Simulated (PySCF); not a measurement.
# Levels along the 5-electron series

One electron added to the closed shell [He] 2s2: EOM-EA-CCSD calculated with PySCF 2.14, two-component X2C-1e with screened spin-orbit coupling, each ion in its own even-tempered basis, nothing frozen, the virtual space cut to natural spinors and corrected at second order; no Breit or QED terms. Binding energy of 2p1/2 and energies of the other levels above it, in eV.

```
  ion  2p1/2 binding  2p3/2 − 2p1/2  NIST ionisation energy
    B          8.242          0.002                   8.298
 P¹⁰⁺         479.71          1.226       479.44 ± 0.05 (s)
Cr¹⁹⁺         1496.2         10.342        1495.1 ± 0.7 (s)
As²⁸⁺         3090.7         41.934        3088.1 ± 1.9 (s)
Tc³⁸⁺         5575.8         133.03            5570 ± 4 (s)
Te⁴⁷⁺         8501.2         305.22            8499 ± 4 (t)
Pm⁵⁶⁺        12142.1         616.79           12136 ± 5 (t)
Yb⁶⁵⁺        16583.3         1141.7          16570 ± 30 (t)
Au⁷⁴⁺        21943.7         1985.9          21920 ± 90 (t)
Ac⁸⁴⁺        29188.6         3490.1         29160 ± 200 (t)
No⁹⁷⁺        41240.8         6901.8         41200 ± 400 (t)
```

Each ion has its own basis, which adds noise of up to about 0.1 % of the binding energies along the series.

The 2p interval goes from 0.002336 to 6902 eV, as Z to the power 4.94; a hydrogen-like ion gives 4, and the power is higher where the screened charge Z − σ still grows faster than Z or where Zα is large.

NIST values marked (s) are semi-empirical, (t) theoretical.
